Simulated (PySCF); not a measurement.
C₄H₅FO.
Atom-mapped SMILES: `[F:1][C@@H:2]1[CH:3]=[CH:4][O:5][CH2:6]1` (hydrogens: H7 on C2; H8 on C3; H9 on C4; H10, H11 on C6)

Computed geometry: GFN2-xTB, gas phase.

Problem. Give the optimised bond lengths and angles.

Solution. 
```json
{"bond": "F1–C2", "length (Å)": "1.389", "order": "single"}
{"bond": "C2–C3", "length (Å)": "1.499", "order": "single"}
{"bond": "C3=C4", "length (Å)": "1.328", "order": "double"}
{"bond": "C4–O5", "length (Å)": "1.351", "order": "single"}
{"bond": "O5–C6", "length (Å)": "1.425", "order": "single"}
{"bond": "C2–C6", "length (Å)": "1.539", "order": "single"}
{"bond": "C2–H7", "length (Å)": "1.096", "order": "single"}
{"bond": "C3–H8", "length (Å)": "1.069", "order": "single"}
{"bond": "C4–H9", "length (Å)": "1.075", "order": "single"}
{"bond": "C6–H10", "length (Å)": "1.093", "order": "single"}
{"bond": "C6–H11", "length (Å)": "1.093", "order": "single"}
```

Orders are formal, as drawn. A selection of angles:
```json
{"angle": "F1–C2–C3", "degrees": "111.8"}
{"angle": "F1–C2–C6", "degrees": "110.3"}
{"angle": "F1–C2–H7", "degrees": "104.8"}
{"angle": "C3–C2–C6", "degrees": "101.7"}
{"angle": "C3–C2–H7", "degrees": "114.5"}
{"angle": "C6–C2–H7", "degrees": "113.9"}
{"angle": "C2–C3–C4", "degrees": "108.3"}
{"angle": "C2–C3–H8", "degrees": "123.6"}
{"angle": "C4–C3–H8", "degrees": "128.1"}
{"angle": "C3–C4–O5", "degrees": "115.3"}
{"angle": "C3–C4–H9", "degrees": "129.7"}
{"angle": "O5–C4–H9", "degrees": "115.0"}
{"angle": "C4–O5–C6", "degrees": "107.7"}
{"angle": "O5–C6–H10", "degrees": "108.4"}
{"angle": "O5–C6–H11", "degrees": "109.0"}
{"angle": "C2–C6–O5", "degrees": "107.0"}
{"angle": "C2–C6–H10", "degrees": "112.5"}
{"angle": "C2–C6–H11", "degrees": "110.5"}
{"angle": "H10–C6–H11", "degrees": "109.4"}
```

Dihedral angles: F1–C2–C3–C4 -115° (anticlinal); C2–C3–C4–O5 -2° (synperiplanar); C3–C4–O5–C6 0° (synperiplanar); C4–O5–C6–C2 1° (synperiplanar); F1–C2–C6–O5 116° (anticlinal).

O5 (cyclic ether oxygen) is bent (angle 107.7°). The C–O distances run from 1.351 Å (C4–O5, drawn single) to 1.425 Å (O5–C6, drawn single), a spread of 0.074 Å. The 3 C–C bonds span 1.328 Å (C3=C4, drawn double) to 1.539 Å (C2–C6, drawn single), a spread of 0.211 Å. The 5-membered ring C2–C3–C4–O5–C6 has internal angles of 101.7° to 115.3° (sum 540°, against 540° for a flat polygon); it is almost planar, 0.01 Å rms from its mean plane, widest ring torsion 3°.

Point group: C1 (no symmetry element, even within 0.4 Å). No frequency check.

Cost: the B3LYP/pcJ-1 indirect spin-spin coupling run behind this (11 atoms in its input) needed 32 s of wall time on one thread (processor not recorded).
